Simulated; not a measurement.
Input:

Input:
```yaml
crystal:
  periodic: [false, false, false]
  atoms:
    - {symbol: C, position_ang: [-0.01841796, -0.01463781, -0.58537806]}
    - {symbol: O, position_ang: [0.13896265, 0.04111335, 0.57449014]}
    - {symbol: H, position_ang: [-1.00119339, -0.24107996, -1.08365280]}
basis:
  gaussian:
    orbitals: aug-cc-pVDZ
magnetization: {spin_polarized: true, initial_magnetization: 1}
correlation: {method: ccsd_t, electrons: outside_noble_gas}
output: {forces: true}
```

Q: What final total energy does it print?

A: -113.59916 Eh (CCSD(T)/aug-cc-pVDZ). The basis has 55 functions.

It need not be the lowest isomer of its formula.
